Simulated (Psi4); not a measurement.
# B3LYP/6-31G(d) (Cartesian functions) run of H2O3 (trioxidane)

What is the energy change on altering one bond length of H2O3 (trioxidane) at B3LYP/6-31G* (Cartesian functions)? 

The results are computed with Psi4 1.11.

## (1) The molecule

H2O3 has 5 atoms, charge 0, and is taken as a singlet. SMILES: `OOO`. Geometry: relaxed at PBE0-D4/def2-TZVP. This is one conformer, not always the lowest.

Bond lengths: O1–O2 1.402 Å, O2–O3 1.402 Å, O1–H4 0.969 Å, O3–H5 0.969 Å. Angles: O1–O2–O3 107.8°, O2–O1–H4 102.4°, O2–O3–H5 102.4°.

## (2) The energy at B3LYP/6-31G(d) (Cartesian functions)

The input, job.json:

```json
{
  "schema_name": "qcschema_input",
  "schema_version": 1,
  "molecule": {
    "schema_name": "qcschema_molecule",
    "schema_version": 2,
    "symbols": ["O", "O", "O", "H", "H"],
    "geometry": [-0.34228609, 2.05791175, -0.50293171, 1.19345653, -0.08450855, -0.77490109, 0.1158969, -2.04188687, 0.64989571, -1.67866261, 1.74038107, -1.71279107, 0.71155747, -1.67189739, 2.34070926],
    "molecular_charge": 0,
    "molecular_multiplicity": 1,
    "fix_symmetry": "c1",
    "fix_com": true,
    "fix_orientation": true
  },
  "driver": "energy",
  "model": {
    "method": "b3lyp",
    "basis": "6-31G*"
  },
  "keywords": {
    "puream": false,
    "e_convergence": 1e-09,
    "d_convergence": 1e-08,
    "scf_type": "pk",
    "dft_radial_points": 99,
    "dft_spherical_points": 590,
    "scf_properties": ["QUADRUPOLE", "LOWDIN_CHARGES", "WIBERG_LOWDIN_INDICES"]
  }
}
```

The run is started by

```console
$ psi4 --qcschema job.json -n 1 --memory 2200MB
```

stdout:

```text
[...]
  Running in c1 symmetry.
[...]
  Nuclear repulsion =   80.017886940147577
[...]
  Multiplicity = 1
[...]
  Nalpha       = 13
  Nbeta        = 13
[...]
    Number of basis functions: 49
[...]
   @RKS iter   1:  -226.56788759247485   -3.76892e-01   1.11094e-02 ADIIS/DIIS
[...]
   @RKS iter  11:  -226.67687646585620   -5.68434e-13   1.52134e-09 DIIS
[...]
    Orbital Energies [Eh]
    ---------------------
    Doubly Occupied:
       1A    -19.269485     2A    -19.216220     3A    -19.216217
       4A     -1.196765     5A     -1.035166     6A     -0.835958
       7A     -0.590714     8A     -0.494848     9A     -0.486353
      10A     -0.443817    11A     -0.322607    12A     -0.313857
      13A     -0.290017
[...]
  @RKS Final Energy:  -226.67687646585620
   => Energetics <=
    Nuclear Repulsion Energy =             80.0178869401475765
    One-Electron Energy =                -470.6420570511684218
    Two-Electron Energy =                 185.2899571217496657
    DFT Exchange-Correlation Energy =     -21.3426634765850558
    Empirical Dispersion Energy =           0.0000000000000000
    VV10 Nonlocal Energy =                  0.0000000000000000
    Total Energy =                       -226.6768764658561963
[...]
 Multipole Moments:
 ------------------------------------------------------------------------------------
     Multipole            Electronic (a.u.)      Nuclear  (a.u.)        Total (a.u.)
 ------------------------------------------------------------------------------------
 L = 1.  Multiply by 2.5417464519 to convert [e a0] to [Debye]
 Dipole X            :         -7.1212717            6.7694336           -0.3518381
 Dipole Y            :          0.5043058           -0.4793857            0.0249201
 Dipole Z            :          4.6240203           -4.3955785            0.2284418
 Magnitude           :                                                    0.4202341
 L = 2.  Multiply by 1.3450342976 to convert [e a0^2] to [Debye ang]
 Quadrupole XX       :        -27.4431528           15.7636650          -11.6794879
 Quadrupole XY       :         11.2079424          -12.4463654           -1.2384229
[...]
```

The result, in JSON:

```text
{
 "driver": "energy",
 "model": {
  "method": "b3lyp",
  "basis": "6-31G*"
 },
 "success": true,
 "return_result": -226.6768764658562,
 "properties": {
  "calcinfo_nbasis": 49,
  "calcinfo_nmo": 49,
  "calcinfo_nalpha": 13,
  "calcinfo_nbeta": 13,
  "calcinfo_natom": 5,
  "nuclear_repulsion_energy": 80.01788694014758,
  "return_energy": -226.6768764658562,
  "scf_one_electron_energy": -470.6420570511684,
  "scf_two_electron_energy": 185.28995712174967,
  "scf_xc_energy": -21.342663476585056,
  "scf_dipole_moment": [-0.35183807633145836, 0.02492012770401386, 0.22844180085090127],
  "scf_total_energy": -226.6768764658562,
  "scf_iterations": 11
 }
}
```

Wall time 9.6 s (1 thread of Intel Xeon Platinum 8259CL at 2.50GHz (Skylake/Cascade Lake), shared host); peak memory 0.6 GiB.

## (3) The distorted shape: energy and forces at B3LYP/6-31G(d) (Cartesian functions)

The input, job.inp:

```
memory 2200 mb

molecule system {
  0 1
  O     -0.095584     1.244393    -0.379252
  O      0.717096     0.110673    -0.523172
  O      0.061330    -1.080520     0.343910
  H     -0.802764     1.076363    -1.019482
  H      0.376540    -0.884730     1.238650
  units angstrom
  symmetry c1
}

set reference rks
set puream false
set e_convergence 1e-09
set d_convergence 1e-08
set scf_type pk
set dft_radial_points 99
set dft_spherical_points 590

energy_value, wavefunction = gradient("b3lyp/6-31G*", return_wfn=True)
oeprop(wavefunction, "MAYER_INDICES", "LOWDIN_CHARGES", "QUADRUPOLE")
print_variables()
```

The run is started by

```console
$ psi4 -i job.inp -o job.out -n 1
```

job.out:

```text
[...]
  Running in c1 symmetry.
[...]
  Nuclear repulsion =   75.398031100954853
[...]
  Multiplicity = 1
[...]
  Nalpha       = 13
  Nbeta        = 13
[...]
    Number of basis functions: 49
[...]
   @RKS iter   1:  -226.54527870008084   -5.80373e-01   1.16829e-02 ADIIS/DIIS
[...]
   @RKS iter  11:  -226.66739800488972   -2.72848e-12   5.78465e-09 DIIS
[...]
    Orbital Energies [Eh]
    ---------------------
    Doubly Occupied:
       1A    -19.278916     2A    -19.237074     3A    -19.205880
       4A     -1.160865     5A     -1.005962     6A     -0.855235
       7A     -0.565109     8A     -0.484245     9A     -0.470003
      10A     -0.436004    11A     -0.323646    12A     -0.313407
      13A     -0.302963
[...]
  @RKS Final Energy:  -226.66739800488972
   => Energetics <=
    Nuclear Repulsion Energy =             75.3980311009548529
    One-Electron Energy =                -461.5745822066862161
    Two-Electron Energy =                 180.7818826539694328
    DFT Exchange-Correlation Energy =     -21.2727295531277463
    Empirical Dispersion Energy =           0.0000000000000000
    VV10 Nonlocal Energy =                  0.0000000000000000
    Total Energy =                       -226.6673980048897192
[...]
  -Total Gradient:
     Atom            X                  Y                   Z
    ------   -----------------  -----------------  -----------------
       1       -0.010845607703     0.005379226962    -0.006891688512
       2        0.020752915151     0.027808393422    -0.031017725716
       3       -0.008589981885    -0.025809161793     0.036168846169
       4        0.006406671932     0.002760989115     0.006010203648
       5       -0.007724957749    -0.010140454650    -0.004269576581
[...]
 Multipole Moments:
 ------------------------------------------------------------------------------------
     Multipole            Electronic (a.u.)      Nuclear  (a.u.)        Total (a.u.)
 ------------------------------------------------------------------------------------
 L = 1.  Multiply by 2.5417464519 to convert [e a0] to [Debye]
 Dipole X            :          0.4107834           -0.7927665           -0.3819831
 Dipole Y            :          0.1910347            0.0077368            0.1987716
 Dipole Z            :         -0.3715243            0.5319970            0.1604727
 Magnitude           :                                                    0.4595353
 L = 2.  Multiply by 1.3450342976 to convert [e a0^2] to [Debye ang]
 Quadrupole XX       :        -25.9465280           14.4069013          -11.5396267
 Quadrupole XY       :          7.5721249           -8.9513943           -1.3792694
[...]
```

Wall time 12 s (1 thread of Intel Xeon Platinum 8259CL at 2.50GHz (Skylake/Cascade Lake), shared host); peak memory 0.6 GiB.

## (4) Outcome

Level: B3LYP/6-31G* (Cartesian functions).

```
                                                         quantity          value
                                        first shape: total energy  -226.67688 Eh
                                       first shape: dipole moment         1.07 D
                                         first shape: HOMO energy       -7.89 eV
                                         first shape: LUMO energy        0.70 eV
                                       first shape: HOMO–LUMO gap        8.60 eV
                                    distorted shape: total energy  -226.66740 Eh
                                   distorted shape: dipole moment         1.17 D
                                     distorted shape: HOMO energy       -8.24 eV
                                     distorted shape: LUMO energy       -1.84 eV
                                   distorted shape: HOMO–LUMO gap        6.40 eV
                        distorted shape: largest force on an atom     2.393 eV/Å
energy change with the O2–O3 bond stretched from 1.402 to 1.613 Å       0.258 eV
```

What this shows: With the O2–O3 bond stretched from 1.402 to 1.613 Å the energy rises by 0.26 eV (24.9 kJ/mol). The first shape isn't relaxed at this level, so the change isn't measured from a minimum.
